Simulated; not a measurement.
A run for the program: U-CCSD(T)/cc-pVDZ on CH2O (SMILES C=O), 2S+1 = 1, a spin state set in the input, which need not be the lowest.

Input:
```yaml
crystal:
  periodic: [false, false, false]
  atoms:
    - {symbol: C, position_ang: [-0.51670530, 0.09829819, 0.00047900]}
    - {symbol: O, position_ang: [0.66102864, -0.12575431, -0.00061280]}
    - {symbol: H, position_ang: [-1.26944100, -0.71409007, 0.00072611]}
    - {symbol: H, position_ang: [-0.91855633, 1.13033542, 0.00130223]}
basis:
  gaussian:
    orbitals: cc-pVDZ
correlation: {method: ccsd_t, electrons: outside_noble_gas}
scf: {omitted_lower_state_checks: [cluster_reference]}
magnetization: {spin_polarized: true, initial_magnetization: 0}
```

Program output:

```
WARN dft: RAYON_NUM_THREADS=2 ignored (pool sized by the plan → 2); use --threads N
Functional definition: HF
these checks for a lower state are left out or cut short: cluster_reference
integrals: 0.01 GiB planned
344 factors; integrals over basis functions are off by at most 9.4e-4 eV
mean field: 0.06 GiB planned
mean field evaluation 1: about -3096.8122 eV, gradient 2.1e1 eV
mean field evaluation 2: about -3096.8141 eV, gradient 2.1e1 eV
mean field evaluation 4: about -3098.7136 eV, gradient 1.5e0 eV
mean field evaluation 8: about -3098.7411 eV, gradient 7.4e-4 eV
mean field evaluation 16: about -3098.7385 eV, gradient 1.5e-1 eV
mean field -3098.74111439 eV, -113.8766355515 hartree, gradient 6.7e-7 eV, S^2 0.000000; 2 other end points of the search recorded, 0 dependent functions left out
2 core orbitals not correlated
reference -3098.74111439 eV, -113.8766355515 hartree; 6, 6 occupied and 30, 30 virtual orbitals, 344 factors
second order -8.59824901 eV of doubles, -0.00000000 eV of singles
coupled cluster: 0.08 GiB planned
cycle   1  -8.68509854 eV  change   -8.7e-2 eV  update   7.9e-2
cycle   2  -8.95418759 eV  change   -2.7e-1 eV  update   2.5e-2
cycle   3  -9.03480020 eV  change   -8.1e-2 eV  update   1.4e-2
cycle   4  -9.03134961 eV  change    3.5e-3 eV  update   3.1e-3
cycle   5  -9.03118623 eV  change    1.6e-4 eV  update   1.2e-3
cycle   6  -9.03127089 eV  change   -8.5e-5 eV  update   3.1e-4
cycle   7  -9.03115475 eV  change    1.2e-4 eV  update   1.0e-4
cycle   8  -9.03116757 eV  change   -1.3e-5 eV  update   3.7e-5
cycle   9  -9.03116246 eV  change    5.1e-6 eV  update   1.0e-5
perturbative correction -0.26696322 eV, -0.0098107175 hartree
Total energy: -3108.03924007 eV, -114.2183353678 hartree
Checks for a lower state left out: cluster_reference
```

Self-consistency was reached.

Cost: roughly 0.5 core-seconds.
